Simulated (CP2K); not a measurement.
**PBE/TZV2P-MOLOPT-PBE-GTH (core potential) run of C3H4F2 (SMILES C/C(F)=C/F)**

What is the energy change on altering one bond length of C3H4F2 at PBE/TZV2P-MOLOPT-PBE-GTH (core potential)? 

The results are computed with CP2K 2026.2.

## (1) The system as given

C3H4F2 has 9 atoms, charge 0, and is taken as a singlet. As SMILES, `C/C(F)=C/F`. The coordinates come from a PBE0-D4/def2-TZVP relaxation.

Bond lengths: C1–C2 1.478 Å, C2–F3 1.339 Å, C2–C4 1.324 Å, C4–F5 1.333 Å, C1–H6 1.093 Å, C1–H7 1.093 Å, C1–H8 1.090 Å, C4–H9 1.081 Å. Some angles: C1–C2–F3 114.4°, C1–C2–C4 126.0°, F3–C2–C4 119.7°, C2–C4–F5 122.3°, C2–C1–H6 110.5°, C2–C1–H7 110.5°, C2–C1–H8 110.6°, C2–C4–H9 123.1°, F5–C4–H9 114.6°, H6–C1–H7 107.8°.

## (2) The energy at PBE/TZV2P-MOLOPT-PBE-GTH (core potential)

calc.inp

```
&GLOBAL
    PROJECT_NAME calc
    RUN_TYPE ENERGY
    PRINT_LEVEL MEDIUM
&END

&FORCE_EVAL
    METHOD QS
    &DFT
        BASIS_SET_FILE_NAME BASIS_MOLOPT_UZH
        POTENTIAL_FILE_NAME POTENTIAL_UZH
        &QS
            METHOD GPW
            EPS_DEFAULT 1.0E-10
        &END
        &MGRID
            CUTOFF 400
            REL_CUTOFF 50
            NGRIDS 4
        &END
        &POISSON
            PERIODIC NONE
            POISSON_SOLVER MULTIPOLE
        &END
        &SCF
            SCF_GUESS ATOMIC
            EPS_SCF 1.0E-06
            MAX_SCF 80
            ADDED_MOS 10
            &DIAGONALIZATION
                ALGORITHM STANDARD
            &END
            &MIXING
                METHOD PULAY_MIXING
                ALPHA 0.2
                NBUFFER 8
            &END
        &END
        &XC
            &XC_FUNCTIONAL PBE
            &END
        &END
        &PRINT
            &MOMENTS
                PERIODIC F
                REFERENCE COM
                MAX_MOMENT 1
            &END
            &MO ON
                ENERGIES T
                OCCUPATION_NUMBERS T
                NDIGITS 6
                &EACH
                    QS_SCF 0
                &END
                ADD_LAST NUMERIC
            &END
            &HIRSHFELD OFF
            &END
        &END
    &END
    &SUBSYS
        &CELL
            ABC 10.3 9.5 9.8
            PERIODIC NONE
        &END
        &COORD
            UNIT bohr
            C      1.4475302    -1.0176175     1.2827461
            C      0.2244995     0.5706973    -0.6614041
            F      1.8400263     1.8181055    -2.1582562
            C     -2.2391365     0.8322354    -1.0074130
            F     -3.1947710     2.3083005    -2.8122904
            H      2.6563880    -2.4407703     0.3981653
            H      2.6316326     0.1377610     2.5205167
            H      0.0315584    -1.9762756     2.4309437
            H     -3.6358331    -0.1235881     0.1373831
        &END
        &TOPOLOGY
            &CENTER_COORDINATES
            &END
        &END
        &KIND C
            BASIS_SET TZV2P-MOLOPT-PBE-GTH-q4
            POTENTIAL GTH-PBE-q4
        &END
        &KIND F
            BASIS_SET TZV2P-MOLOPT-PBE-GTH-q7
            POTENTIAL GTH-PBE-q7
        &END
        &KIND H
            BASIS_SET TZV2P-MOLOPT-PBE-GTH-q1
            POTENTIAL GTH-PBE-q1
        &END
    &END
&END
```

Run with:

```
$ OMP_NUM_THREADS=1 cp2k.psmp -i calc.inp > calc.out 2>&1
```

What it wrote:

```text
CP2K| version string:                                       CP2K version 2026.2
[...]
 GLOBAL| Method name                                                        CP2K
[...]
 GLOBAL| Run type                                                         ENERGY
[...]
 DFT| Spin restricted Kohn-Sham (RKS) calculation                            RKS
 DFT| Multiplicity                                                             1
[...]
 DFT| Charge                                                                   0
[...]
 FUNCTIONAL| PBE:
 QS| Method:                                                                 GPW
[...]
 QS| Density cutoff [a.u.]:                                                200.0
[...]
 QS| Relative density cutoff [a.u.]:                                        25.0
[...]
                             - Atoms:                                          9
[...]
                             - Spherical basis functions:                    201
[...]
 Number of electrons:                                                         30
[...]
     1 NoMix/Diag. 0.20E+00    1.3     0.70231534       -67.6521392562 -6.77E+01
[...]
    21 Pulay/Diag. 0.20E+00    1.6     0.00000061       -67.8976348528  1.27E-06
  *** SCF run converged in    21 steps ***
[...]
  Overlap energy of the core charge distribution:               0.00000246959872
  Self energy of the core charge distribution:               -174.32692102338524
  Core Hamiltonian energy:                                     50.84980220448592
  Hartree energy:                                              71.56176982683481
  Exchange-correlation energy:                                -15.98228833028854
  Total energy:                                               -67.89763485275435
[...]
                     Mulliken Population Analysis
 #  Atom  Element  Kind  Atomic population                           Net charge
       1     C        1          3.899860                              0.100140
       2     C        1          3.540338                              0.459662
       3     F        2          7.344992                             -0.344992
       4     C        1          3.786927                              0.213073
       5     F        2          7.289529                             -0.289529
       6     H        3          1.030839                             -0.030839
       7     H        3          1.030858                             -0.030858
       8     H        3          1.054391                             -0.054391
       9     H        3          1.022267                             -0.022267
 # Total charge                             30.000000                  0.000000
[...]
  Dipole moment [Debye]
    X=  0.6924590E-01 Y= -0.1659822E+01 Z=  0.2014654E+01  Total=      2.6112515
 ENERGY| Total FORCE_EVAL ( QS ) energy [hartree]            -67.897634852754351
[...]
```

Run time: 36 s. Hardware: 1 thread of AMD EPYC 7B13 (Zen 3), shared host; peak memory 1.3 GiB.

## (3) The distorted shape, same level

molecule.inp

```
&GLOBAL
    PROJECT_NAME molecule
    RUN_TYPE ENERGY
    PRINT_LEVEL MEDIUM
&END GLOBAL
&FORCE_EVAL
    METHOD QUICKSTEP
    &DFT
        BASIS_SET_FILE_NAME BASIS_MOLOPT_UZH
        POTENTIAL_FILE_NAME POTENTIAL_UZH
        &QS
            METHOD GPW
            EPS_DEFAULT 1.0E-10
        &END QS
        &MGRID
            CUTOFF 400
            REL_CUTOFF 50
            NGRIDS 4
        &END MGRID
        &POISSON
            PERIODIC NONE
            POISSON_SOLVER MULTIPOLE
        &END POISSON
        &SCF
            SCF_GUESS ATOMIC
            EPS_SCF 1.0E-06
            MAX_SCF 150
            ADDED_MOS 3
            &DIAGONALIZATION
                ALGORITHM STANDARD
            &END DIAGONALIZATION
            &MIXING
                METHOD BROYDEN_MIXING
                ALPHA 0.3
                NBUFFER 8
            &END MIXING
        &END SCF
        &XC
            &XC_FUNCTIONAL PBE
            &END XC_FUNCTIONAL
        &END XC
        &PRINT
            &MOMENTS
                PERIODIC F
                REFERENCE COM
                MAX_MOMENT 1
            &END MOMENTS
            &MO ON
                ENERGIES T
                OCCUPATION_NUMBERS T
                NDIGITS 6
                &EACH
                    QS_SCF 0
                &END EACH
                ADD_LAST NUMERIC
            &END MO
            &HIRSHFELD OFF
            &END HIRSHFELD
        &END PRINT
    &END DFT
    &SUBSYS
        &CELL
            ABC 10.8 10.2 10.6
            PERIODIC NONE
        &END CELL
        &COORD
            SCALED T
            C    0.61889074   0.41768265   0.61014189
            C    0.51102593   0.56600363   0.43544302
            F    0.59018333   0.63071931   0.36071660
            C    0.39031296   0.57957225   0.41816943
            F    0.34348889   0.65615069   0.32806566
            H    0.67812222   0.34384931   0.56598151
            H    0.67690926   0.47762382   0.67193434
            H    0.54951111   0.36794735   0.66746264
            H    0.32187778   0.52998402   0.47532038
        &END COORD
        &KIND C
            BASIS_SET TZV2P-MOLOPT-PBE-GTH-q4
            POTENTIAL GTH-PBE-q4
        &END KIND
        &KIND F
            BASIS_SET TZV2P-MOLOPT-PBE-GTH-q7
            POTENTIAL GTH-PBE-q7
        &END KIND
        &KIND H
            BASIS_SET TZV2P-MOLOPT-PBE-GTH-q1
            POTENTIAL GTH-PBE-q1
        &END KIND
    &END SUBSYS
&END FORCE_EVAL
```

Run with:

```
$ OMP_NUM_THREADS=1 cp2k.psmp -i molecule.inp > molecule.out 2>&1
```

What it wrote (excerpt; [...] marks lines left out):

```text
CP2K| version string:                                       CP2K version 2026.2
[...]
 GLOBAL| Method name                                                        CP2K
[...]
 GLOBAL| Run type                                                         ENERGY
[...]
 DFT| Spin restricted Kohn-Sham (RKS) calculation                            RKS
 DFT| Multiplicity                                                             1
[...]
 DFT| Charge                                                                   0
[...]
 FUNCTIONAL| PBE:
 QS| Method:                                                                 GPW
[...]
 QS| Density cutoff [a.u.]:                                                200.0
[...]
 QS| Relative density cutoff [a.u.]:                                        25.0
[...]
                             - Atoms:                                          9
[...]
                             - Spherical basis functions:                    201
[...]
 Number of electrons:                                                         30
[...]
     1 NoMix/Diag. 0.30E+00    1.8     0.68521311       -67.4008466920 -6.74E+01
[...]
    24 Broy./Diag. 0.30E+00    2.3     0.00000042       -67.7452459892 -5.49E-07
  *** SCF run converged in    24 steps ***
[...]
  Overlap energy of the core charge distribution:               0.00000243831372
  Self energy of the core charge distribution:               -174.32692102338524
  Core Hamiltonian energy:                                     50.31286890662781
  Hartree energy:                                              72.02575956343712
  Exchange-correlation energy:                                -15.75695587424166
  Total energy:                                               -67.74524598924825
[...]
                     Mulliken Population Analysis
 #  Atom  Element  Kind  Atomic population                           Net charge
       1     C        1          3.995295                              0.004705
       2     C        1          3.752209                              0.247791
       3     F        2          7.257660                             -0.257660
       4     C        1          3.824234                              0.175766
[...]
  Dipole moment [Debye]
    X=  0.3371092E+00 Y= -0.1755075E+01 Z=  0.2135284E+01  Total=      2.7844871
 ENERGY| Total FORCE_EVAL ( QS ) energy [hartree]            -67.745245989248247
[...]
```

Run time: 58 s. Hardware: 1 thread of AMD EPYC 7B13 (Zen 3), shared host; peak memory 1.6 GiB.

## (4) What came out

At PBE/TZV2P-MOLOPT-PBE-GTH (core potential):

| quantity | value |
| --- | --- |
| first shape: total energy | -67.89763 Eh |
| first shape: dipole moment | 2.61 D |
| first shape: HOMO energy | -5.87 eV |
| first shape: LUMO energy | -0.38 eV |
| first shape: HOMO–LUMO gap | 5.49 eV |
| distorted shape: total energy | -67.74525 Eh |
| distorted shape: dipole moment | 2.78 D |
| distorted shape: HOMO energy | -6.09 eV |
| distorted shape: LUMO energy | -4.13 eV |
| distorted shape: HOMO–LUMO gap | 1.95 eV |
| energy change with the C1–C2 bond stretched from 1.478 to 2.660 Å | 4.147 eV |

One bond (distorted shape) is far stretched, which a spin-restricted single reference describes badly; a broken-symmetry solution may lie lower. With the C1–C2 bond stretched from 1.478 to 2.660 Å the energy rises by 4.15 eV (96 kcal/mol). The first shape isn't relaxed at this level, so the change isn't measured from a minimum. A restricted reference can't describe the breaking bond well at this length.
